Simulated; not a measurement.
Born–Oppenheimer molecular dynamics of CH₉PSi (12 atoms, charge 0, multiplicity 1). It starts at the highest image of a converged band. Of that band: Neighbouring images differ by up to 3.3 eV, so the band resolves the path poorly. A vibrational analysis at the climbing image gives one clearly imaginary mode, 1440i cm⁻¹: a first-order saddle point.

The calculation used an electronic-structure code, RKS B3LYP/6-31G*.

* ensemble: NVE (velocity Verlet)
* time step: 0.5 fs
* steps asked: 200
* starting velocities drawn for: 100 K
* seed: 8670

Frames 5 fs apart, positions in Å, forces in eV/Å.

Velocities at 0 fs (Å/ps):

```
Si 0.43 -0.06 -1.22
C 0.88 -1.99 1.52
H -4.72 13.01 -10.57
H -11.59 4.54 7.15
H 12.88 -4.80 0.17
H 6.00 6.90 3.88
H -14.99 -5.48 18.13
H -5.08 15.66 8.51
P -0.29 -0.90 -0.71
H 1.50 5.08 13.55
H 3.90 14.71 6.01
H -1.23 3.60 -9.11
```

```xyz
12
Properties=species:S:1:pos:R:3:forces:R:3 time_fs=0 energy_less_start_eV=0.000 T=100
Si -0.252 0.005 0.145 -0.03 -0.02 -0.05
C 0.168 0.122 2.309 -0.03 0.03 0.00
H -0.478 0.223 3.192 0.01 0.00 0.01
H 0.657 -0.855 2.340 0.01 0.01 0.01
H 0.889 0.942 2.295 0.01 0.00 0.00
H 1.248 -0.093 0.045 0.01 -0.01 0.00
H -0.564 1.196 -0.682 0.00 0.00 0.02
H -0.737 -1.332 -0.250 0.01 -0.01 -0.01
P -2.865 0.546 1.050 -0.01 -0.02 0.00
H -3.150 0.068 -0.265 0.01 0.02 0.01
H -3.162 -0.721 1.648 0.01 0.00 -0.02
H -0.970 0.283 1.629 0.01 0.00 0.03
12
Properties=species:S:1:pos:R:3:forces:R:3 time_fs=5 energy_less_start_eV=0.041 T=69
Si -0.248 0.006 0.141 0.71 0.20 0.75
C 0.173 0.117 2.314 0.03 0.16 -0.37
H -0.510 0.287 3.156 0.06 -0.07 0.05
H 0.619 -0.877 2.380 -0.03 -0.04 0.06
H 0.936 0.900 2.296 -0.04 -0.02 0.02
H 1.266 -0.062 0.056 -0.19 -0.07 -0.23
H -0.638 1.194 -0.612 0.07 0.30 -0.30
H -0.772 -1.296 -0.223 -0.06 -0.48 -0.19
P -2.866 0.543 1.048 0.17 0.68 0.63
H -3.150 0.075 -0.242 -0.05 -0.28 -0.46
H -3.152 -0.682 1.688 -0.15 -0.39 0.07
H -0.994 0.302 1.589 -0.53 0.01 -0.01
12
Properties=species:S:1:pos:R:3:forces:R:3 time_fs=10 energy_less_start_eV=-0.178 T=239
Si -0.239 0.007 0.142 0.87 -0.12 1.12
C 0.178 0.115 2.312 0.27 -0.29 -0.95
H -0.528 0.338 3.127 0.06 -0.05 -0.21
H 0.578 -0.903 2.432 -0.03 0.23 0.07
H 0.979 0.857 2.302 0.07 0.01 0.10
H 1.251 -0.049 0.011 0.11 -0.14 -0.49
H -0.692 1.238 -0.594 0.23 -0.38 0.16
H -0.810 -1.338 -0.230 0.28 0.53 0.08
P -2.867 0.544 1.050 -0.46 -0.38 0.48
H -3.150 0.032 -0.288 0.40 0.08 0.66
H -3.170 -0.706 1.730 -0.02 0.40 -0.35
H -1.158 0.324 1.534 -1.77 0.11 -0.64
12
Properties=species:S:1:pos:R:3:forces:R:3 time_fs=15 energy_less_start_eV=-0.989 T=858
Si -0.221 0.008 0.154 2.90 -0.11 2.38
C 0.189 0.110 2.288 0.30 0.03 -2.14
H -0.546 0.382 3.050 -0.29 0.11 -0.34
H 0.540 -0.899 2.503 0.22 -0.14 0.07
H 1.034 0.810 2.332 -0.04 -0.17 0.14
H 1.250 -0.066 -0.149 -0.13 -0.08 -0.45
H -0.705 1.216 -0.553 -0.18 -0.04 0.06
H -0.802 -1.289 -0.231 -0.20 -0.01 -0.12
P -2.872 0.544 1.056 -7.70 1.40 -0.37
H -3.058 -0.006 -0.223 0.43 -0.12 -0.24
H -3.204 -0.665 1.709 -0.36 -0.14 0.15
H -1.683 0.367 1.346 5.05 -0.74 0.84
12
Properties=species:S:1:pos:R:3:forces:R:3 time_fs=20 energy_less_start_eV=-1.491 T=1252
Si -0.179 0.007 0.184 2.99 -0.34 0.44
C 0.206 0.102 2.227 0.75 -0.55 -0.63
H -0.607 0.442 2.892 0.33 -0.07 -0.35
H 0.534 -0.904 2.577 -0.35 0.32 -0.38
H 1.085 0.737 2.390 -0.05 0.21 -0.15
H 1.223 -0.102 -0.402 -0.22 0.02 0.23
H -0.746 1.183 -0.497 0.05 0.27 -0.04
H -0.830 -1.235 -0.251 -0.12 -0.24 0.02
P -2.923 0.552 1.062 0.34 0.06 0.29
H -2.886 -0.070 -0.201 -0.32 -0.01 -0.21
H -3.308 -0.646 1.712 -0.09 -0.17 0.16
H -1.429 0.283 1.280 -3.31 0.50 0.62
12
Properties=species:S:1:pos:R:3:forces:R:3 time_fs=25 energy_less_start_eV=-1.632 T=1363
Si -0.113 0.004 0.217 1.30 -0.54 -1.35
C 0.239 0.088 2.150 1.18 0.47 -0.33
H -0.611 0.499 2.679 0.18 0.15 0.52
H 0.465 -0.878 2.584 -0.13 -0.63 -0.11
H 1.118 0.703 2.410 -0.14 0.07 -0.39
H 1.151 -0.134 -0.608 0.09 0.08 0.56
H -0.774 1.196 -0.435 0.39 -0.15 0.39
H -0.875 -1.219 -0.260 0.37 0.34 0.43
P -2.987 0.562 1.068 1.16 -1.38 -0.08
H -2.785 -0.125 -0.209 -0.67 0.46 0.75
H -3.438 -0.650 1.744 0.11 0.51 -0.29
H -1.474 0.242 1.395 -3.82 0.62 -0.08
12
Properties=species:S:1:pos:R:3:forces:R:3 time_fs=30 energy_less_start_eV=-1.949 T=1606
Si -0.035 -0.003 0.240 0.43 -0.17 -1.39
C 0.289 0.077 2.070 -0.22 -0.35 0.99
H -0.566 0.575 2.548 0.29 -0.14 0.05
H 0.363 -0.933 2.540 0.17 0.63 -0.34
H 1.141 0.691 2.349 0.49 -0.09 -0.07
H 1.105 -0.147 -0.693 0.57 0.06 0.29
H -0.724 1.194 -0.295 0.01 0.25 0.19
H -0.856 -1.152 -0.179 -0.11 -0.31 0.21
P -3.054 0.567 1.071 -6.90 2.21 -1.83
H -2.820 -0.104 -0.100 0.12 -0.55 -0.85
H -3.571 -0.568 1.725 -0.83 -0.25 0.01
H -2.017 0.271 1.635 5.96 -1.29 2.74
12
Properties=species:S:1:pos:R:3:forces:R:3 time_fs=35 energy_less_start_eV=-1.831 T=1517
Si 0.046 -0.013 0.250 -0.38 0.05 -2.43
C 0.343 0.066 2.008 1.37 0.90 1.61
H -0.460 0.637 2.450 -0.04 0.27 0.29
H 0.301 -0.911 2.449 0.44 -0.58 0.55
H 1.248 0.644 2.266 0.06 -0.57 0.08
H 1.179 -0.148 -0.702 0.32 0.02 0.25
H -0.663 1.238 -0.114 0.02 0.12 -0.24
H -0.850 -1.142 -0.050 0.00 -0.26 -0.15
P -3.154 0.581 1.070 1.15 -0.85 2.21
H -2.849 -0.172 -0.112 0.16 -0.01 0.51
H -3.856 -0.509 1.691 -0.23 0.26 -0.28
H -1.853 0.161 2.139 -2.86 0.65 -2.40
12
Properties=species:S:1:pos:R:3:forces:R:3 time_fs=40 energy_less_start_eV=-2.628 T=2131
Si 0.125 -0.021 0.240 -1.06 0.12 -2.44
C 0.418 0.065 1.980 0.63 -0.48 2.67
H -0.340 0.734 2.409 0.27 -0.25 0.18
H 0.335 -0.942 2.443 0.16 0.62 0.05
H 1.395 0.489 2.205 0.25 0.04 0.29
H 1.325 -0.144 -0.652 -0.18 -0.03 0.16
H -0.592 1.300 0.011 0.25 -0.49 -0.58
H -0.835 -1.180 0.046 0.49 0.38 -0.40
P -3.248 0.589 1.085 -0.02 -1.03 0.96
H -2.840 -0.255 -0.037 -0.08 0.34 0.94
H -4.200 -0.398 1.597 0.38 0.55 -0.33
H -2.232 0.183 2.144 -1.07 0.22 -1.49
12
Properties=species:S:1:pos:R:3:forces:R:3 time_fs=45 energy_less_start_eV=-2.731 T=2208
Si 0.195 -0.029 0.211 -0.10 0.31 -0.38
C 0.511 0.060 2.000 1.39 0.13 1.01
H -0.173 0.795 2.421 0.11 0.01 0.40
H 0.399 -0.897 2.479 -0.35 -0.53 0.43
H 1.566 0.331 2.200 -0.47 0.33 0.08
H 1.443 -0.147 -0.573 0.01 -0.11 -0.27
H -0.476 1.271 0.001 -0.12 0.07 -0.72
H -0.730 -1.157 0.047 -0.14 -0.26 -0.59
P -3.349 0.596 1.099 -2.64 2.45 -2.16
H -2.833 -0.298 0.203 0.31 -0.88 -0.83
H -4.484 -0.177 1.433 -0.19 -0.15 -0.03
H -2.660 0.147 2.090 2.19 -1.37 3.09
12
Properties=species:S:1:pos:R:3:forces:R:3 time_fs=50 energy_less_start_eV=-2.434 T=1984
Si 0.265 -0.035 0.178 0.35 0.09 0.77
C 0.625 0.053 2.044 -0.46 -0.69 0.34
H 0.028 0.847 2.514 0.13 -0.12 -0.02
H 0.402 -0.901 2.578 0.01 0.52 -0.38
H 1.675 0.247 2.222 0.39 0.26 0.08
H 1.555 -0.174 -0.547 -0.09 -0.08 -0.20
H -0.380 1.247 -0.172 -0.11 0.07 -0.35
H -0.640 -1.176 -0.084 -0.03 -0.07 -0.28
P -3.466 0.614 1.102 1.85 -1.68 2.07
H -2.805 -0.464 0.340 -0.91 0.64 0.31
H -4.776 0.023 1.255 0.57 -0.26 0.04
H -2.699 -0.099 2.520 -1.70 1.32 -2.38
12
Properties=species:S:1:pos:R:3:forces:R:3 time_fs=55 energy_less_start_eV=-2.886 T=2332
Si 0.336 -0.039 0.150 0.14 0.10 0.39
C 0.736 0.037 2.092 0.01 0.81 -0.82
H 0.250 0.879 2.606 -0.16 0.02 -0.32
H 0.400 -0.845 2.622 0.12 -0.51 0.05
H 1.820 0.209 2.253 -0.42 -0.39 -0.19
H 1.644 -0.218 -0.566 -0.21 0.01 0.07
H -0.303 1.226 -0.419 0.26 -0.51 0.42
H -0.553 -1.206 -0.275 0.34 0.46 0.38
P -3.571 0.622 1.120 0.91 -1.21 1.66
H -2.954 -0.525 0.502 -0.54 0.32 -0.33
H -4.949 0.162 1.092 0.67 -0.23 0.20
H -3.093 -0.062 2.455 -1.12 1.13 -1.51
```

Of the whole run (100 fs, mean temperature of the second half 2128 K): The conserved energy stayed within 1.1 meV per atom of its start (net change 0.055 meV per atom), so the integration is sound. The kinetic energy rose, since the run started high on the potential surface and went downhill. It ends in pieces (CH6Si + H3P), so much of that is their flight and rotation, not heat. A run of 0.1 ps of so small a system gives no equilibrium averages. The orbitals stay closed-shell, which can raise the energy where a bond breaks towards radicals; this wasn't checked here.

The run took 12 min on 1 thread of Arm Neoverse V1, with other jobs on the host, peak memory 0.14 GiB.
